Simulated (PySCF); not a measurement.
An unknown gives this computed stick spectrum. Computed with PySCF, TDDFT PBE0/def2-SVPD, vertical, gas phase, core orbitals frozen in the response. Geometries: GFN2-xTB, one conformer each.

| state | E (eV) | f |
| --- | --- | --- |
| S1 | 7.57 | 0.015 |
| S2 | 7.85 | 0.0034 |
| S3 | 8.00 | 0.014 |
| S4 | 8.07 | 0.014 |
| S5 | 8.19 | 0.012 |
| S6 | 8.52 | 0.0077 |

Triplets computed (Tamm–Dancoff): 7.43, 7.58 eV.

Question: Which structure fits? All have the formula C5H10O.
A. 1,2-epoxypentane, `CCC[C@@H]1CO1`
B. 1-cyclopropylethanol, `C[C@H](O)C1CC1`
C. allyl ethyl ether, `C=CCOCC`

Answer: A. Its S1, at 7.57 eV, is the highest among the candidates; the nearest of the others has S1 at 7.02 eV. S1 is HOMO→LUMO (92%). Löwdin shares by element: HOMO oxygen 64%, carbon 22% or more; LUMO carbon 31% or more, hydrogen 14% or more (atoms not listed hold the other 55%). At the same level the other candidates give, for their lowest levels:
- `C[C@H](O)C1CC1`: 7.02 eV (f 0.015); 7.74 eV (f 0.001); 7.78 eV (f 0.005); 7.93 eV (f 0.015); 8.09 eV (f 0.004); T1 6.75 eV; HOMO -7.74, LUMO 0.69 eV
- `C=CCOCC`: 6.44 eV (f 0.025); 7.00 eV (f 0.011); 7.44 eV (f 0.028); 7.62 eV (f 0.353); 7.75 eV (f 0.072); T1 4.42 eV; HOMO -7.33, LUMO 0.19 eV

Conformer computed: `[CH3:1][CH2:2][CH2:3][C@@H:4]1[CH2:5][O:6]1`: C1–C2–C3–C4 66°, C2–C3–C4–C5 -97°.

Timing: 3 timed runs behind this (TDDFT PBE0/def2-SVPD; inputs of 16 atoms) needed 27 to 83 s of wall time each, on one thread of Arm Neoverse V2 (where recorded). Some hosts were shared, so the times are rough.
